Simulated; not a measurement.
System: CHCl$_{3}$, charge 0, singlet. CHCl3 (chloroform, SMILES ClC(Cl)Cl).
B3LYP-D3(BJ)/def2-TZVP minimum from the program:
```xyz
5

C     -0.0077     0.0005     0.4558
H     -0.0259     0.0016     1.5371
Cl     0.0149     1.6916    -0.0853
Cl     1.4596    -0.8576    -0.0583
Cl    -1.4702    -0.8343    -0.1077
```
Charge 0, spin multiplicity 1.

Total energies in hartree. Open shells are spin-unrestricted; no spin-orbit coupling. Correlated methods leave the cores frozen. No relativity. Where a partner has so few electrons that a lower coupled-cluster level is exact, that level stands in.

| species | HF/cc-pV(T+d)Z | CCSD(T)/cc-pV(T+d)Z | HF/cc-pV(Q+d)Z | CCSD(T)/cc-pV(Q+d)Z | CCSD(T)/cc-pV(D+d)Z | CCSDT(Q)/cc-pV(D+d)Z |
|---|---|---|---|---|---|---|
| 1: CHCl3 (chloroform, SMILES ClC(Cl)Cl) | -1417.00330 | -1417.82624 | -1417.01685 | -1417.90898 | -1417.56261 | -1417.56485 |
| 2: C (triplet) | -37.69157 | -37.78076 | -37.69331 | -37.78654 | -37.76038 | -37.76071 |
| 3: H (doublet) | -0.49981 | -0.49981 | -0.49995 | -0.49995 | -0.49928 | -0.49928 |
| 4: Cl (doublet) | -459.48556 | -459.67356 | -459.48916 | -459.69449 | -459.60403 | -459.60445 |

### Question
Work out the enthalpy of formation at 298 K (by atomisation, with harmonic B3LYP-D3(BJ) thermal terms and the atoms' measured values of the G2/97 table; no spin-orbit terms) in kJ/mol: take Hartree-Fock from cc-pV(Q+d)Z, extrapolate the CCSD(T) correlation energy as X^-3 (X = 3, 4), and add CCSDT(Q) - CCSD(T) in cc-pV(D+d)Z. The further terms named in the bracket sum to +0.50771 hartree. 1 hartree = 2625.5 kJ/mol.

### Answer

Species 1: correlation (64·(-0.89213) - 27·(-0.82294))/37 = -0.94262; step -0.00224; E1 = -1417.01685 + (-0.94262) + (-0.00224) = -1417.96171
Species 2: correlation (64·(-0.09323) - 27·(-0.08919))/37 = -0.09618; step -0.00033; E2 = -37.69331 + (-0.09618) + (-0.00033) = -37.78982
Species 3: correlation (64·(0.00000) - 27·(0.00000))/37 = 0.00000; step +0.00000; E3 = -0.49995 + (0.00000) + (+0.00000) = -0.49995
Species 4: correlation (64·(-0.20533) - 27·(-0.18800))/37 = -0.21798; step -0.00042; E4 = -459.48916 + (-0.21798) + (-0.00042) = -459.70756
+1·E1 -1·E2 -1·E3 -3·E4 +0.50771 = -0.04155 hartree = -109.1 kJ/mol. Measured: -24.7 kcal/mol, -103.5 kJ/mol (Active Thermochemical Tables 1.112 (ions: stationary electron), as tabulated in the package chemicals); atomic spin-orbit terms, which the calculations lack, would raise the computed values. The composite differs from it by -5.6 kJ/mol; core, relativistic and spin-orbit terms are not in it.
